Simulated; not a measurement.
H-N bond dissociation enthalpy at 298 K: 5 cases among organics with nitrogen, in kcal/mol, species as SMILES. Terms: 6-31G* and kin with 6d, 5d where marked; UHF or UKS for open shells; 6-311+G** with 5d; spin-orbit terms left out; valence correlation only; no dispersion term unless named; non-relativistic. CBS(X,Y): correlation extrapolated as X^-3; Hartree-Fock from the larger set. The bracket is a focal-point correction in the basis named. Ab initio and DFT rows: single points at B3LYP-D3(BJ) geometries, with unscaled harmonic terms from B3LYP/6-31G* at its own minima. A UHF reference is markedly spin-contaminated in at least one set, which strains HF and MP2.

Coupled cluster is a level with limits of its own, used here on species with T1 under 0.025 (0.045 for open shells) and stable references: (a) RI-MP2/CBS(aug-cc-pVTZ,aug-cc-pVQZ)+[CCSD(T)-MP2]/aug-cc-pVTZ; (b) RI-MP2/CBS(cc-pVTZ,cc-pVQZ)+[CCSD(T)-MP2]/cc-pVTZ.

```
species                               atoms  coupled cluster  difference of HF/STO-3G  difference of B3LYP/3-21G  difference of PBE0/6-311+G**  difference of MP2/6-31G*  difference of r2SCAN-D4/def2-TZVPD (unnamed code + dftd4)  difference of B2PLYP-D3(BJ)/def2-TZVPD (unnamed code + dftd3)
------------------------------------  -----  ---------------  --------------------------------  ----------------------------------  -------------------------------------  ---------------------------------  ---------------------------------------------------  -------------------------------------------------------
NC=O, to [NH]C=O + H atom                 6        115.7 (a)                             -28.2                                 0.9                                   -3.4                               -9.6                                                 -5.6                                                     -2.8
CN (CH5N), to C[NH] (CH4N) + H atom       7        100.0 (a)                             -18.4                                -4.3                                   -4.8                              -10.8                                                 -6.9                                                     -3.5
C1CN1, to C1C[N]1 + H atom                8         94.7 (b)                             -22.8                                -6.1                                   -6.4                              -11.0                                                 -7.9                                                     -4.0
NCC [ethanamine], to CC[NH] + H atom     10        101.0 (b)                             -18.7                                -4.4                                   -5.2                              -10.7                                                 -7.0                                                     -3.7
CNC, to C[N]C + H atom                   10         94.8 (b)                             -16.0                                -3.2                                   -5.6                              -10.0                                                 -7.9                                                     -4.1
```

| level | cases | mean signed difference | mean absolute difference | median absolute difference | largest absolute difference |
|---|---|---|---|---|---|
| HF/STO-3G | 5 | -20.82 | 20.82 | 18.70 | 28.2 |
| B3LYP/3-21G | 5 | -3.42 | 3.78 | 4.30 | 6.1 |
| PBE0/6-311+G** | 5 | -5.08 | 5.08 | 5.20 | 6.4 |
| MP2/6-31G* | 5 | -10.42 | 10.42 | 10.70 | 11.0 |
| r2SCAN-D4/def2-TZVPD (unnamed code + dftd4) | 5 | -7.06 | 7.06 | 7.00 | 7.9 |
| B2PLYP-D3(BJ)/def2-TZVPD (unnamed code + dftd3) | 5 | -3.62 | 3.62 | 3.70 | 4.1 |

HF/STO-3G lies above in 0 of 5 cases and within 2 kcal/mol in 0; mean signed difference -20.82 kcal/mol, mean absolute 20.82 kcal/mol (23.13 over the 3 cases of up to 8 atoms, 17.35 over the larger). These figures hold for the species listed.

How the rows were picked: cases drawn at random among the computed members of the class with clean coupled-cluster diagnostics. The batch they came from held 7 cases of this property in the class: 1 with a tabulated value, 5 with clean coupled cluster alone, 1 with neither, which enter no statistics. The levels are drawn from those run on every case listed, the commonest habits more often. No case is left out for the size of its miss. Left out are saddle points of the reference geometry, anions that the best level run finds unbound, excited spin states, species near biochemistry, 298 K rows of species without real B3LYP wavenumbers, cases with under five habitual levels, runs that failed or that the program found above a lower state of the same kind, table entries that another table contradicts, and a share of species set aside by lot.
